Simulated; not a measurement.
## Molecular dynamics of CH$_{7}$OSi

Input file:

```yaml
crystal:
  periodic: [false, false, false]
  atoms:
    - { symbol: H, position_ang: [-0.2047, 0.8045, -1.4543] }
    - { symbol: C, position_ang: [0.2069, -0.4997, -1.1565] }
    - { symbol: O, position_ang: [-0.2462, -0.8036, 0.0897] }
    - { symbol: Si, position_ang: [-0.0921, -0.0454, 1.5227] }
    - { symbol: H, position_ang: [-0.5034, 1.7315, -1.56] }
    - { symbol: H, position_ang: [-0.257, -1.1312, -1.91] }
    - { symbol: H, position_ang: [1.2906, -0.4418, -1.2319] }
    - { symbol: H, position_ang: [-0.8639, 1.1984, 1.5166] }
    - { symbol: H, position_ang: [1.3101, 0.2715, 1.8055] }
    - { symbol: H, position_ang: [-0.6404, -1.0841, 2.3782] }
magnetization:
  spin_polarized: true
  initial_magnetization: 1
basis:
  gaussian: { orbitals: "6-31G" }
hamiltonian:
  xc: pbe
  dispersion: d4
md:
  timestep: 0.5
  n_steps: 150
  ensemble: nve
  temperature: 300.0
  initial_velocities: maxwell_boltzmann
  seed: 889098
```

Launched with:

```bash
$ dft run input.yaml --threads 1 --pin off --max-ram 2048MiB --backend cpu --events-out ev --progress --plain --runs-dir out
```

It starts from a rough guess of a transition structure, not a stationary point.

Output, in part (step lines, the closing report, with atoms numbered from 0):

```
md step     0: t =     0.00 fs  T =   300.0 K  F+E_penalty+E_count = -11062.27086154 eV  E_kin = 0.310224 eV  conserved = -11061.96063755 eV  (25 SCF iters)
md step     1: t =     0.50 fs  T =   299.7 K  F+E_penalty+E_count = -11062.27055434 eV  E_kin = 0.309931 eV  conserved = -11061.96062298 eV  (27 SCF iters)
md step     2: t =     1.00 fs  T =   299.9 K  F+E_penalty+E_count = -11062.27059475 eV  E_kin = 0.310071 eV  conserved = -11061.96052378 eV  (28 SCF iters)
md step     3: t =     1.50 fs  T =   301.6 K  F+E_penalty+E_count = -11062.27226959 eV  E_kin = 0.311859 eV  conserved = -11061.96041081 eV  (29 SCF iters)
md step     4: t =     2.00 fs  T =   306.4 K  F+E_penalty+E_count = -11062.27717198 eV  E_kin = 0.316830 eV  conserved = -11061.96034160 eV  (29 SCF iters)
md step     5: t =     2.50 fs  T =   315.2 K  F+E_penalty+E_count = -11062.28631469 eV  E_kin = 0.325968 eV  conserved = -11061.96034661 eV  (29 SCF iters)
md step     6: t =     3.00 fs  T =   328.0 K  F+E_penalty+E_count = -11062.29963173 eV  E_kin = 0.339189 eV  conserved = -11061.96044253 eV  (29 SCF iters)
md step     7: t =     3.50 fs  T =   343.5 K  F+E_penalty+E_count = -11062.31579110 eV  E_kin = 0.355197 eV  conserved = -11061.96059444 eV  (29 SCF iters)
[... lines left out ...]
Total energy: -11062.51790519 eV, -406.5400345719 hartree
Atom 0 at    -1.469249     3.489936    -3.319660 Å, force    -0.537856     1.223397    -0.402995 eV/Å
Atom 1 at     0.563325    -0.882821    -1.055160 Å, force    -2.000059     0.574384     3.301627 eV/Å
Atom 2 at    -0.510388    -0.801678    -0.022161 Å, force     1.711283     0.319356    -0.363432 eV/Å
Atom 3 at    -0.043458    -0.062406     1.658068 Å, force    -0.399963    -0.694777    -1.625555 eV/Å
Atom 4 at    -1.775197     4.188519    -3.550219 Å, force     0.538218    -1.225380     0.404429 eV/Å
Atom 5 at     0.341178    -1.459761    -1.897400 Å, force    -0.555769    -0.906307    -1.269913 eV/Å
Atom 6 at     1.361600    -0.197029    -0.941576 Å, force     1.033331     0.710758    -0.082963 eV/Å
Atom 7 at    -0.969984     1.147585     1.934421 Å, force     0.254570    -0.577486     0.009665 eV/Å
Atom 8 at     1.384201     0.427261     1.458211 Å, force    -0.044439    -0.016071     0.237740 eV/Å
Atom 9 at    -0.150361    -1.239254     2.656613 Å, force     0.000685     0.592127    -0.208602 eV/Å
Dipole moment:     0.236001     0.199898     0.285284 e Å
```

The steps, from the saved trajectory:

```
time (fs)  T (K)  potential energy less start (eV)  conserved less start (meV/atom)
      0.0    300                             0.000                             0.00
      2.5    315                            -0.015                             0.03
      5.0    393                            -0.096                            -0.03
      7.5    447                            -0.151                             0.02
     10.0    612                            -0.322                            -0.01
     12.5    779                            -0.496                            -0.08
     15.0    736                            -0.452                            -0.04
     17.5    713                            -0.427                            -0.02
     20.0    690                            -0.403                             0.00
     22.5    630                            -0.342                            -0.07
     25.0    509                            -0.215                             0.12
     27.5    605                            -0.316                            -0.08
     30.0    585                            -0.296                            -0.04
     32.5    512                            -0.219                             0.08
     35.0    606                            -0.317                            -0.10
     37.5    603                            -0.313                             0.02
     40.0    637                            -0.348                             0.03
     42.5    772                            -0.488                            -0.08
     45.0    857                            -0.577                            -0.10
     47.5    676                            -0.389                             0.05
     50.0    620                            -0.332                            -0.13
     52.5    487                            -0.193                             0.04
     55.0    468                            -0.174                            -0.02
     57.5    554                            -0.263                            -0.07
     60.0    668                            -0.381                            -0.04
     62.5    650                            -0.362                            -0.07
     65.0    652                            -0.364                            -0.05
     67.5    766                            -0.483                            -0.06
     70.0    696                            -0.410                            -0.03
     72.5    652                            -0.366                            -0.13
     75.0    540                            -0.247                             0.09
```

All steps were run. The conserved energy stayed within 0.2 meV per atom of its start (net change 0.091 meV per atom), so the integration is sound. The system heated up, since it started high on the potential surface and ran downhill. A run of 0.075 ps of so small a system gives no equilibrium averages. Limits of this set-up: no polarisation functions.

The step under study would form H1–H5 and break H1–C2. These pairs go: H1–H5 0.98 → 0.80 Å, H1–C2 1.40 → 5.33 Å. In the last frame they stand as after the step (other bonds may differ from the relaxed reactants and products). It ends as CH5OSi + H2. Pairs count as bonded within 1.25 times the sum of covalent radii (0.12 Å more for H–H).

Last frame:

```xyz
10
Properties=species:S:1:pos:R:3
H -1.469 3.490 -3.320
C 0.563 -0.883 -1.055
O -0.510 -0.802 -0.022
Si -0.043 -0.062 1.658
H -1.775 4.189 -3.550
H 0.341 -1.460 -1.897
H 1.362 -0.197 -0.942
H -0.970 1.148 1.934
H 1.384 0.427 1.458
H -0.150 -1.239 2.657
```

Time of the run: 6.5 min on 1 CPU thread of a shared host.
